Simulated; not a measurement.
**CH4S: ladder of methods at one geometry**

How do the methods compare on CH4S, in result and in cost? Aim: a ladder of methods at one geometry, for CH4S, run from a script. SMILES: CS.

Computed with an electronic-structure code through its Python package. The levels of theory stand in the script.

**1. Starting point**

Bond lengths: C1–S2 1.821 Å, C1–H3 1.086 Å, C1–H4 1.085 Å, C1–H5 1.086 Å, S2–H6 1.331 Å. Angles: C1–S2–H6 96.2°, S2–C1–H3 109.7°, S2–C1–H4 106.4°, S2–C1–H5 109.7°, H3–C1–H4 110.0°, H3–C1–H5 111.0°, H4–C1–H5 110.0°.

No structure file is read: the coordinates are typed or built in the script.

**2. Script**

methods_ch4s.py reads:

```python
"""One geometry of CH4S, method by method."""

from pathlib import Path

import dft as az
from ase import Atoms
import numpy as np

config = {
    "basis_set": "def2-SVP",
}

atoms = Atoms(["C", "S", "H", "H", "H", "H"], positions=[
    (-0.1476, -0.29224, -0.38364),
    (0.56637, 0.04541, 1.25702),
    (-1.17769, 0.05077, -0.41292),
    (-0.11163, -1.3687, -0.51773),
    (0.4464, 0.19667, -1.14994),
    (0.42414, 1.3681, 1.2072),
])
molecule = az.Crystal.molecule_from_ase(atoms)

base = molecule.calculation().basis(gaussian=config["basis_set"])

print("functional    E (Ha)        dipole (D)   HOMO (eV)  LUMO (eV)")
for name in ["revpbe", "r2scan", "blyp", "lda", "lc_wpbe"]:
    rep = base.functional(name).forces().orbitals().run(threads=1, runs_dir="runs").report
    lines = Path(rep["orbitals_path"]).read_text().splitlines()
    field_of = lambda key: [line.split("=")[1].strip() for line in lines if line.startswith(key)]
    orbitals = [(27.211386 * float(e), s, float(n)) for e, s, n in zip(field_of("Ene="), field_of("Spin="), field_of("Occup="))]
    homo = max(e for e, _, n in orbitals if n > 0.5)
    lumo = min(e for e, _, n in orbitals if n < 0.5)
    dipole = 4.803205 * np.linalg.norm(rep["charge_distribution"]["dipole_moment_e_ang"])
    print(f"{name:10s} {rep['free_energy_ev'] / 27.211386246:14.6f} {dipole:9.3f} {homo:11.3f} {lumo:10.3f}")
```

**3. Launch**

Launch:

```bash
python methods_ch4s.py
```

What it wrote:

```text
functional    E (Ha)        dipole (D)   HOMO (eV)  LUMO (eV)
revpbe        -438.455370     1.542      -5.226      0.218
r2scan        -438.485491     1.668      -5.568      0.590
blyp          -438.502891     1.436      -5.029      0.277
lda           -436.761450     1.573      -5.264      0.109
lc_wpbe       -438.405402     1.661      -9.434      3.495
```

Run time: 5.8 s. Hardware: 1 thread of Arm Neoverse V1, shared host; peak memory 0.18 GiB.

**4. The runs side by side**

One row for each of the 5 runs:

```
run  functional  energy (eV)  SCF cycles  CPU time (s)
  1      revpbe  -11930.9784          14          0.81
  2      r2scan  -11931.7981          15           1.9
  3        blyp  -11932.2715          14          0.89
  4         lda  -11884.8845          14          0.55
  5     lc_wpbe  -11929.6187          13           1.1
```

Totals hang on method, basis and potentials, so only like runs compare.

The fields below are those of run 1.

**5. Pictures from the orbitals**

The fields below are evaluated on a grid from the run's orbitals.

Frontier orbitals at revPBE/def2-SVP, with the share of their density that lies nearest to each atom:

```
orbital  energy (eV)                                      lies on
 HOMO-1        -7.86                    S2 61 %; H6 14 %; C1 12 %
   HOMO        -5.23                              S2 80 %; H6 9 %
   LUMO         0.22  S2 38 %; H6 28 %; H3, H4, H5 about 8 % each
```

ELF in a plane through or near 4 of the atoms.

Ten even steps from '0' (0.00) to '9' (1.00):
```
0000000000000000000000000000
0000000000000000000000000000
0000000123321000000000000000
0000002355543100001000000000
0000014678875200158740000000
0000014789886301499984000000
0000014772315525999998000000
0000013643644657999997100000
0000003542644866999996000000
0000137898347832377641000000
0000269999646626244210000000
0000589999512456652000000000
0000489999400256541000000000
0000169998200133320000000000
0000014653000000000000000000
0000000010000000000000000000
0000000000000000000000000000
0000000000000000000000000000
0000000000000000000000000000
0000000000000000000000000000
```
The map spans 8.9 Å across and 6.8 Å up, centred on the molecule. Atoms in the plane (x, y in Å): C1 (0.5, 0.0), S2 (-1.1, 0.8), H4 (1.2, 0.8), H6 (-1.8, -0.4).

log10 of the density (e/Å³) in the same plane.

Values, 10 rows by 14 columns:
```
-4.0 -4.0 -4.0 -3.9 -3.3 -3.1 -3.4 -4.0 -4.0 -4.0 -4.0 -4.0 -4.0 -4.0
-4.0 -4.0 -3.5 -2.4 -1.9 -1.7 -1.9 -2.6 -3.1 -3.2 -3.5 -4.0 -4.0 -4.0
-4.0 -3.8 -2.5 -1.5 -0.8 -0.5 -0.9 -1.6 -1.7 -1.8 -2.3 -3.4 -4.0 -4.0
-4.0 -3.2 -2.1 -0.9 -0.1  0.8 -0.1 -0.7 -0.4 -0.5 -1.4 -2.7 -3.8 -4.0
-4.0 -3.1 -2.0 -0.8  0.0  1.8  0.1  0.0  0.2 -0.1 -1.2 -2.6 -3.7 -4.0
-4.0 -3.1 -1.9 -0.6  0.2 -0.1 -0.2  0.5  0.6 -0.6 -1.6 -2.8 -3.9 -4.0
-4.0 -3.3 -2.2 -1.1 -0.6 -1.0 -1.1 -0.4 -0.3 -1.2 -2.1 -3.2 -4.0 -4.0
-4.0 -3.9 -3.0 -2.2 -2.0 -2.2 -2.1 -1.6 -1.6 -2.1 -2.7 -3.9 -4.0 -4.0
-4.0 -4.0 -4.0 -3.6 -3.4 -3.5 -3.3 -2.9 -2.8 -3.1 -3.7 -4.0 -4.0 -4.0
-4.0 -4.0 -4.0 -4.0 -4.0 -4.0 -4.0 -4.0 -4.0 -4.0 -4.0 -4.0 -4.0 -4.0
```
The map spans 8.9 Å across and 6.8 Å up, centred on the molecule. Atoms in the plane (x, y in Å): C1 (0.5, 0.0), S2 (-1.1, 0.8), H4 (1.2, 0.8), H6 (-1.8, -0.4).

On the surface of density 0.002 e/bohr³ the electrostatic potential runs from -1.05 V near S2 to 1.03 V near H6.

**6. Summary of results**

| quantity | value |
| --- | --- |
| runs compared | 5 |
| HOMO-LUMO gap of the mean field (revPBE/def2-SVP) | 5.44 eV |

What this shows: All 5 runs converged, in 13 to 15 cycles. The geometry is a force-field or estimated start, not a minimum of this method, and the basis set is short of its limit. A lower total doesn't mark the better method: functionals have no common bound, and MP2 and coupled cluster aren't variational. Levels such as HOMO and LUMO are orbital energies: with these approximate functionals they aren't the ionisation energy and electron affinity, and their gap isn't the fundamental gap.
